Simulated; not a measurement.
Program: an electronic-structure code.

input.yaml

```yaml
crystal:
  periodic: [false, false, false]
  atoms:
    - { symbol: B, position_ang: [0.014394, -0.191999, -0.030313] }
    - { symbol: O, position_ang: [-0.156884, 0.026, 1.303075] }
    - { symbol: H, position_ang: [-0.996571, -0.338553, 1.728261] }
    - { symbol: C, position_ang: [1.419224, 0.06242, -0.732767] }
    - { symbol: H, position_ang: [1.771664, -0.668517, -1.561303] }
    - { symbol: H, position_ang: [1.097663, 0.935221, -1.195737] }
    - { symbol: H, position_ang: [2.358125, 0.070942, -0.175512] }
    - { symbol: H, position_ang: [-1.057598, -0.343809, -0.736626] }
basis:
  gaussian: { orbitals: cc-pVDZ }
hamiltonian:
  xc: b3lyp
  dispersion: d4
md:
  timestep: 0.5
  n_steps: 25
  ensemble: nvt_langevin
  initial_velocities: maxwell_boltzmann
  seed: 347707
  friction: 0.01
```

Launched with:

```bash
$ dft run input.yaml --threads 1 --pin off --max-ram 2048MiB --backend cpu --events-out ev --progress --plain --runs-dir out
```

Q: What happens when this is run?

A: The input was rejected before any iteration.

```
Error: invalid value for `md.temperature`: is required — the nvt_* ensembles, npt_langevin and the maxwell_boltzmann velocity draw need a target temperature in K
```

Timing: the B3LYP-D4/cc-pVDZ dynamics run behind this (8 atoms in its input) lasted 0.02 s of wall time on one thread of Arm Neoverse V1. The host was shared, and the program was a development build.
